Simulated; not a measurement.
The same path of C4H6O2 (12 atoms, charge 0, multiplicity 1) was run twice with different band settings. Lost on the way: O3–H9. Made: C1–H9.

The calculation used RKS PBE0-D4/def2-SVP.

Relaxed end points:

```xyz
12
Properties=species:S:1:pos:R:3
C 0.008 -1.483 0.972
C 0.456 -0.442 0.258
O 1.598 0.236 0.516
C -0.260 0.152 -0.913
C -0.791 1.539 -0.622
O -1.852 1.944 -1.010
H -0.930 -1.971 0.709
H 0.568 -1.874 1.826
H 2.009 -0.123 1.311
H 0.464 0.261 -1.742
H -1.088 -0.479 -1.258
H -0.106 2.183 -0.013
```

```xyz
12
Properties=species:S:1:pos:R:3
C 0.466 -1.469 0.964
C 0.547 -0.039 0.508
O 1.125 0.817 1.132
C -0.142 0.300 -0.805
C -0.847 1.636 -0.764
O -1.885 1.855 -1.325
H -0.586 -1.739 1.152
H 1.054 -1.605 1.880
H 0.830 -2.145 0.174
H 0.666 0.394 -1.556
H -0.834 -0.476 -1.162
H -0.317 2.416 -0.163
```

Common settings: spring 5.0 eV/Å²; optimiser quadratic models (default); start path through a guess of the saddle point; force threshold 0.03 eV/Å; iteration limit 60; end points relaxed.

| run | movable images | climbing image |
| --- | --- | --- |
| 1 | 7 | yes |
| 2 | 1 | no |

**Question.** What does each run give, and how far can it be trusted?

**Answer.** Run 1: converged after 39 iterations, highest image 2.352 eV above the first end. The profile has 2 maxima (images 2, 6) with wells between them (image 4): this band takes more than one step, which may be the mechanism or a detour left from its start path. Neighbouring images differ by up to 2.8 eV, so the band resolves the path poorly. A vibrational analysis at the climbing image gives one clearly imaginary mode, 2139i cm⁻¹: a first-order saddle point.
Run 2: converged after 15 iterations, highest image 0.000 eV above the first end. The highest image is an end point: on this band no image between the ends rises above it. So few images can step over the top or miss a turn of the path.
The orbitals stay closed-shell, which can raise the energy where a bond breaks towards radicals; this wasn't checked here.

Wall-clock times: PBE0-D4/def2-SVP relaxation (2 runs, 12 atoms), 39 to 43 s each; PBE0-D4/def2-SVP vibrational analysis, 1.9 min; PBE0-D4/def2-SVP path search (2 runs, 12 atoms), 38 s to 10 min each. They ran on 2 threads of Intel Xeon Platinum 8488C (Sapphire Rapids). Launch command: `dft run input.yaml --threads 2 --pin off --max-ram 3072MiB --backend cpu --events-out ev --progress --plain --runs-dir out`. This isn't a like-for-like benchmark. The hosts were shared, and the program was a development build.
